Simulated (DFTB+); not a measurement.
**C2H3NO (SMILES N=C=CO): DFTB2**

What is the energy difference between two shapes of C2H3NO at DFTB2? 

The results are computed with DFTB+ 25.1.

6 further runs of the same task are left out: 6 set aside as unsound or not needed.

### Step 1. The structure to begin with

The species is C2H3NO (7 atoms), meant as a singlet with charge 0. As SMILES, `N=C=CO`. Geometry: optimised at DFTB2. This is one conformer, not always the lowest.

Bond lengths: N1–C2 1.242 Å, C2–C3 1.348 Å, C3–O4 1.405 Å, N1–H5 1.039 Å, C3–H6 1.102 Å, O4–H7 0.980 Å. Angles: N1–C2–C3 153.8°, C2–C3–O4 120.9°, C2–N1–H5 119.0°, C2–C3–H6 120.1°, O4–C3–H6 113.5°, C3–O4–H7 108.1°.

### Step 2. The harmonic vibrations at DFTB2

Contents of geo.gen:

```
7 C
N C O H
   1  1      0.999051     -0.614286      1.324985
   2  2      0.449656      0.035916      0.420007
   3  2     -0.615998      0.574068     -0.206919
   4  3     -1.126074      0.000874     -1.383878
   5  4      2.035116     -0.691007      1.332187
   6  4     -0.823963      1.652190     -0.117003
   7  4     -0.920047     -0.957105     -1.369143
```

Contents of dftb_in.hsd:

```
# DFTB2 harmonic vibrations
Geometry = GenFormat {
  <<< "geo.gen"
}
Driver = SecondDerivatives {
  Delta = 0.001
}
Hamiltonian = DFTB {
  SCC = Yes
  SlaterKosterFiles = Type2FileNames {
    Prefix = "slakos/"
    Separator = ""
    Suffix = ".spl"
    LowerCaseTypeName = Yes
  }
  MaxAngularMomentum = {
    N = "p"
    C = "p"
    O = "p"
    H = "s"
  }
  Charge = 0
  SCCTolerance = 1e-09
  Filling = Fermi {
    Temperature [Kelvin] = 300
  }
}
Options = {
  WriteResultsTag = Yes
}
ParserOptions = {
  ParserVersion = 14
}
```

Command:

```sh
dftb+ > run.log && modes > modes.log
```

Log:

```text
|  DFTB+ development version (commit: a23bfb2)

Reading input file 'dftb_in.hsd'
Parser version: 14

--------------------------------------------------------------------------------
Reading SK-files:
./slakos/nn.spl
./slakos/nc.spl
./slakos/no.spl
./slakos/nh.spl
./slakos/cc.spl
./slakos/co.spl
./slakos/ch.spl
./slakos/oo.spl
./slakos/oh.spl
./slakos/hh.spl
Done.

Processed input in HSD format written to 'dftb_pin.hsd'

Starting initialization...
--------------------------------------------------------------------------------
OpenMP threads:              1
Chosen random seed:          1514586255
Current stacksize:           unlimited
Mode:                        2nd derivatives calculation
Mode:                        Calculated for atoms:
           1           2           3           4           5           6           7
Self consistent charges:     Yes
SCC-tolerance:                 0.100000E-08
Max. scc iterations:                    100
Shell resolved Hubbard:      No
Spin polarisation:           No
Nr. of up electrons:            11.000000
Nr. of down electrons:          11.000000
Periodic boundaries:         No
Electronic solver:           Relatively robust
Mixer:                       Broyden mixer
Mixing parameter:                  0.200000
[... 57 lines left out ...]
Total Mermin free energy:          -10.1805877765 H         -277.0279 eV
[... 61 lines left out ...]
Total Energy:                      -10.1805876259 H         -277.0279 eV
[... 56 lines left out ...]
 iSCC Total electronic   Diff electronic      SCC error
[... 57 lines left out ...]
Force related energy:              -10.1805877030 H         -277.0279 eV
[... 62 lines left out ...]
Total Mermin free energy:          -10.1805876985 H         -277.0279 eV
[... 61 lines left out ...]
Total Energy:                      -10.1805876331 H         -277.0279 eV
[... 56 lines left out ...]
 iSCC Total electronic   Diff electronic      SCC error
[... 57 lines left out ...]
Force related energy:              -10.1805879088 H         -277.0279 eV
[... 62 lines left out ...]
Total Mermin free energy:          -10.1805877631 H         -277.0279 eV
[... 38 lines left out ...]
 iSCC Total electronic   Diff electronic      SCC error
[... 15 lines left out ...]
 iSCC Total electronic   Diff electronic      SCC error
[... 6 lines left out ...]
Total Energy:                      -10.1805878943 H         -277.0279 eV
[... 8 lines left out ...]
 iSCC Total electronic   Diff electronic      SCC error
[... 15 lines left out ...]
 iSCC Total electronic   Diff electronic      SCC error
[... 15 lines left out ...]
 iSCC Total electronic   Diff electronic      SCC error
[... 15 lines left out ...]
 iSCC Total electronic   Diff electronic      SCC error
[... 6 lines left out ...]
Total Energy:                      -10.1805878941 H         -277.0279 eV
Extrapolated to 0K:                -10.1805878941 H         -277.0279 eV
Total Mermin free energy:          -10.1805878941 H         -277.0279 eV
Force related energy:              -10.1805878941 H         -277.0279 eV

--------------------------------------------------------------------------------

***  Geometry step: 41

 iSCC Total electronic   Diff electronic      SCC error
    1   -0.10585553E+02    0.00000000E+00    0.99533353E-04
    2   -0.10585553E+02    0.45624135E-05    0.65992597E-04
    3   -0.10585553E+02   -0.41642068E-09    0.12890897E-04
[... 4 lines of this table left out ...]
    8   -0.10585553E+02    0.00000000E+00    0.14954371E-09

Total Energy:                      -10.1805879030 H         -277.0279 eV
Extrapolated to 0K:                -10.1805879030 H         -277.0279 eV
Total Mermin free energy:          -10.1805879030 H         -277.0279 eV
Force related energy:              -10.1805879030 H         -277.0279 eV

Second derivatives completed
Hessian matrix written to hessian.out
Born charges matrix written to born.out

--------------------------------------------------------------------------------
--------------------------------------------------------------------------------
SCC                                    +       0.34 ( 93.3%)       5.04 ( 99.6%)
Post-SCC processing                    +       0.02 (  4.4%)       0.01 (  0.2%)
--------------------------------------------------------------------------------
Missing                                +       0.01 (  2.3%)       0.01 (  0.1%)
Total                                  =       0.36 (100.0%)       5.06 (100.0%)
--------------------------------------------------------------------------------
```

It wrote modes.log:

```text
|  DFTB+ (MODES 0.03)

Interpreting input file 'modes_in.hsd'
--------------------------------------------------------------------------------
--------------------------------------------------------------------------------

Starting main program

 Vibrational modes
      freq.
Mode  cm-1
    1   -0.00
    2   -0.00
    3   -0.00
    4    0.00
    5    0.00
    6    0.00
    7  192.88
    8  312.33
    9  359.74
   10  535.92
   11  656.09
   12  855.53
   13  996.71
   14 1152.81
   15 1184.42
   16 1283.87
   17 1469.65
   18 2210.78
   19 3021.97
   20 3420.48
   21 3669.65
```

It took 5.4 s on 1 thread of AMD EPYC 7B13 (Zen 3), shared host.

### Step 3. The distorted shape: energy and forces at DFTB2

Contents of geo.xyz:

```xyz
7

N      1.450304    -0.884541     1.743507
C      0.797764    -0.313241     0.884467
C     -0.516860     0.560020    -0.265410
O     -1.162170     0.009800    -1.353380
H      2.464044    -0.915881     1.668457
H     -0.781350     1.594070    -0.106500
H     -0.937080    -0.923490    -1.421250
```

Contents of dftb_in.hsd:

```
Geometry = xyzFormat {
  <<< "geo.xyz"
}

Hamiltonian = DFTB {
  SCC = Yes
  SlaterKosterFiles = Type2FileNames {
    Prefix = "slakos/"
    Separator = ""
    Suffix = ".spl"
    LowerCaseTypeName = Yes
  }
  MaxAngularMomentum = {
    N = "p"
    C = "p"
    O = "p"
    H = "s"
  }
  SCCTolerance = 1e-08
  MaxSCCIterations = 300
  Filling = Fermi {
    Temperature [K] = 300
  }
  SpinPolarisation = Colinear {
    UnpairedElectrons = 0
  }
  SpinConstants = {
    ShellResolvedSpin = No
    N = -0.026
    C = -0.023
    O = -0.028
    H = -0.072
  }
}

Analysis = {
  PrintForces = Yes
}

Options = {
  WriteResultsTag = Yes
}

InputVersion = 25.1
```

Command:

```sh
dftb+ > run.log
```

Log:

```text
|  DFTB+ development version (commit: a23bfb2)

Reading input file 'dftb_in.hsd'
Parser version: 14

--------------------------------------------------------------------------------
Reading SK-files:
./slakos/nn.spl
./slakos/nc.spl
./slakos/no.spl
./slakos/nh.spl
./slakos/cc.spl
./slakos/co.spl
./slakos/ch.spl
./slakos/oo.spl
./slakos/oh.spl
./slakos/hh.spl
Done.

Processed input in HSD format written to 'dftb_pin.hsd'

Starting initialization...
--------------------------------------------------------------------------------
OpenMP threads:              1
Chosen random seed:          1514574071
Current stacksize:           unlimited
Mode:                        Static calculation
Self consistent charges:     Yes
SCC-tolerance:                 0.100000E-07
Max. scc iterations:                    300
Shell resolved Hubbard:      No
Spin polarisation:           Yes
Nr. of up electrons:            11.000000
Nr. of down electrons:          11.000000
Periodic boundaries:         No
Electronic solver:           Relatively robust
Mixer:                       Broyden mixer
Mixing parameter:                  0.200000
Nr. of chrg. vec. in memory:            300
Max. SCC-cycles:                        300
Electronic temperature:              0.950045E-03 H      0.258520E-01 eV
Initial charges:             Set automatically (system chrg:   0.000E+00)
Included shells:             N:  s, p
                             C:  s, p
                             O:  s, p
                             H:  s
Spin coupling constants:     N   1(s)-1(s):  -0.260000E-01
                             N   1(s)-2(p):  -0.260000E-01
                             N   2(p)-1(s):  -0.260000E-01
                             N   2(p)-2(p):  -0.260000E-01
                             C   1(s)-1(s):  -0.230000E-01
                             C   1(s)-2(p):  -0.230000E-01
                             C   2(p)-1(s):  -0.230000E-01
                             C   2(p)-2(p):  -0.230000E-01
                             O   1(s)-1(s):  -0.280000E-01
                             O   1(s)-2(p):  -0.280000E-01
                             O   2(p)-1(s):  -0.280000E-01
                             O   2(p)-2(p):  -0.280000E-01
                             H   1(s)-1(s):  -0.720000E-01
Extra options:
                             Mulliken analysis
                             Force calculation
Force type                   original

--------------------------------------------------------------------------------

***  Geometry step: 0

 iSCC Total electronic   Diff electronic      SCC error
    1   -0.10372052E+02    0.00000000E+00    0.52540076E+00
    2   -0.99577467E+01   -0.10372052E+02    0.56450964E+00
    3   -0.10362137E+02    0.41430559E+00    0.17066505E+00
    4   -0.10394866E+02   -0.40439028E+00    0.32073633E-01
    5   -0.10395179E+02   -0.32728633E-01    0.16495907E-01
    6   -0.10395236E+02   -0.31338679E-03    0.72208146E-02
    7   -0.10395238E+02   -0.57156590E-04    0.42408626E-02
    8   -0.10395255E+02   -0.17730537E-05    0.79924847E-03
    9   -0.10395253E+02   -0.17081629E-04    0.15039475E-02
   10   -0.10395255E+02    0.19794057E-05    0.68629344E-03
   11   -0.10395255E+02   -0.18180691E-05    0.14851369E-03
   12   -0.10395255E+02   -0.35544090E-06    0.63803791E-04
   13   -0.10395255E+02   -0.84718028E-08    0.60353752E-05
   14   -0.10395255E+02   -0.22895605E-08    0.60507203E-07
   15   -0.10395255E+02   -0.13068657E-10    0.34729183E-07
   16   -0.10395255E+02   -0.35527137E-14    0.37215075E-09

Total Energy:                      -10.0151931060 H         -272.5273 eV
Extrapolated to 0K:                -10.0151931060 H         -272.5273 eV
Total Mermin free energy:          -10.0151931061 H         -272.5273 eV
Force related energy:              -10.0151931061 H         -272.5273 eV

--------------------------------------------------------------------------------
--------------------------------------------------------------------------------
SCC                                    +       0.02 ( 87.0%)       0.09 ( 96.6%)
--------------------------------------------------------------------------------
Missing                                +       0.00 ( 13.0%)       0.00 (  3.4%)
Total                                  =       0.02 (100.0%)       0.09 (100.0%)
--------------------------------------------------------------------------------
```

detailed.out:

```text
Fermi distribution function

Calculation with static geometry

********************************************************************************
 iSCC Total electronic   Diff electronic      SCC error
   16   -0.10395255E+02   -0.35527137E-14    0.37215075E-09
********************************************************************************

 Total charge:    -0.00000000

 Atomic gross charges (e)
 Atom           Charge
    1      -0.19416419
    2      -0.03431689
    3      -0.12941446
    4      -0.29557489
    5       0.21645628
    6       0.12810076
    7       0.30891338

Nr. of electrons (up):     11.00000000
Atom populations (up)
 Atom       Population
    1       2.59708209
    2       2.01715845
    3       2.06470723
    4       3.14778745
    5       0.39177186
    6       0.43594962
    7       0.34554331

l-shell populations (up)
 Atom Sh.   l       Population
    1   1   0       0.73161762
    1   2   1       1.86546447
    2   1   0       0.70237252
    2   2   1       1.31478592
    3   1   0       0.63393296
    3   2   1       1.43077427
    4   1   0       0.85919274
    4   2   1       2.28859470
    5   1   0       0.39177186
    6   1   0       0.43594962
    7   1   0       0.34554331

[... 71 lines left out ...]
Band energy:                        -4.8299993400 H         -131.4310 eV
[... 5 lines left out ...]
Spin  down
Fermi level:                        -0.0938174678 H           -2.5529 eV
Band energy:                        -4.8299993400 H         -131.4310 eV
TS:                                  0.0000000000 H            0.0000 eV
Band free energy (E-TS):            -4.8299993400 H         -131.4310 eV
Extrapolated E(0K):                 -4.8299993400 H         -131.4310 eV
Input / Output electrons (down):     11.0000000000     11.0000000000

Energy H0:                         -10.4122164038 H         -283.3308 eV
Energy SCC:                          0.0169611907 H            0.4615 eV
Energy SPIN:                         0.0000000000 H            0.0000 eV
Total Electronic energy:           -10.3952552132 H         -282.8693 eV
Repulsive energy:                    0.3800621072 H           10.3420 eV
Total energy:                      -10.0151931060 H         -272.5273 eV
Extrapolated to 0:                 -10.0151931060 H         -272.5273 eV
Total Mermin free energy:          -10.0151931061 H         -272.5273 eV
Force related energy:              -10.0151931061 H         -272.5273 eV

Non-constrained calculation

SCC converged

Total Forces
    1     -0.031377049727      0.000494001178      0.004834990252
    2     -0.035980225821      0.050149259188     -0.083748079721
    3      0.008499576588     -0.044671009508      0.077654491207
    4      0.022099029376      0.000565604964     -0.008065600274
    5      0.020005557569     -0.004169231906      0.004078252543
    6      0.018758515670      0.014971079148      0.006202404519
    7     -0.002005403654     -0.017339703064     -0.000956458527

Maximal derivative component:        0.837481E-01 au

Dipole moment:    0.46338590   -0.32541218   -0.04921529 au
Dipole moment:    1.17780958   -0.82711532   -0.12509281 Debye
```

Wall time 0.18 s (1 thread of AMD EPYC 7B13 (Zen 3), shared host).

### Step 4. Results

Level: DFTB2.

| quantity | value |
| --- | --- |
| first shape: total energy | -10.18059 Eh |
| first shape: lowest harmonic wavenumber | 193 cm⁻¹ |
| first shape: highest harmonic wavenumber | 3670 cm⁻¹ |
| first shape: zero-point energy | 127.5 kJ/mol |
| distorted shape: total energy | -10.01519 Eh |
| distorted shape: dipole moment | 1.44 D |
| distorted shape: HOMO energy | -3.10 eV |
| distorted shape: LUMO energy | -2.01 eV |
| distorted shape: HOMO–LUMO gap | 1.10 eV |
| distorted shape: largest force on an atom | 5.350 eV/Å |
| energy change with the atoms displaced | 4.501 eV |

What this shows: With the atoms displaced the energy rises by 4.50 eV (434 kJ/mol). All 15 modes (first shape) are real, so the shape is a minimum at this level. The dipole (distorted shape) comes from point charges on the atoms alone, without atomic dipoles, so it is partial. Mulliken charges (distorted shape) run from -0.30 on O4 to +0.31 on H7.
